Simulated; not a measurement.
## Relative stability

Two relaxed structures of C3H5O (charge +1), closed shell (PBE0-D4/def2-TZVP; forces vanish, vibrations not checked).

A:

```tsv
atom	x (Å)	y (Å)	z (Å)
C1	0.2070	-0.6051	-0.0152
C2	0.7264	0.5717	-0.0687
C3	-0.2508	-1.8180	0.0436
O4	-0.1561	1.7522	0.1866
H5	-0.9939	1.5028	0.6197
H6	-0.3316	2.2859	-0.6115
H7	1.7373	0.9200	-0.2119
H8	-0.2790	-2.3587	0.9860
H9	-0.6120	-2.3232	-0.8480
```

B:

```
9
angstrom
C -0.3790 1.6874 -0.0123
C -0.0719 0.4669 0.1958
C -0.0591 -1.8244 -0.4510
O 0.2491 -0.6636 0.4557
H -1.3307 2.0758 0.3458
H 0.3116 2.3371 -0.5469
H -0.6506 -2.4954 0.1655
H 0.9147 -2.2410 -0.6926
H -0.5956 -1.4452 -1.3171
```

Program: an electronic-structure code. Basis: def2-TZVPP. Cores are frozen in the correlated methods. B3LYP uses VWN-RPA correlation.

Which structure is lower at CCSD(T), and by how much? (To be estimated.)

By the calculation: B, by 28.8 kJ/mol (electronic energy, against the other). By their contacts, A is C₃H₅O ([CH2][C][CH][OH2]), total charge +1 and B is C₃H₅O ([CH2][C][O][CH3]), total charge +1.

All methods give the same order:

```tsv
method	E(B) − E(A) (kJ/mol)
PBE-D4	-32.0
r2SCAN-D4	-35.5
PBE0-D4	-31.1
B3LYP-D4	-34.8
wB97M-V	-30.0
HF	-53.5
MP2	-27.4
CCSD	-30.4
CCSD(T)	-28.8
```

The T1 diagnostic stays at or below 0.017.

Labels in which every atom is bracketed show which atoms are joined, not bond orders.

For scale, one of the runs: CCSD(T)/def2-TZVPP, 194 basis functions, launched by `dft run in.yaml --threads 2 --pin off --events-out ev --progress --plain --max-ram 4352MiB`. The run took 57 s on 2 CPU threads of an Arm Neoverse V1 (shared host), with 2.3 GiB of host memory at its peak.
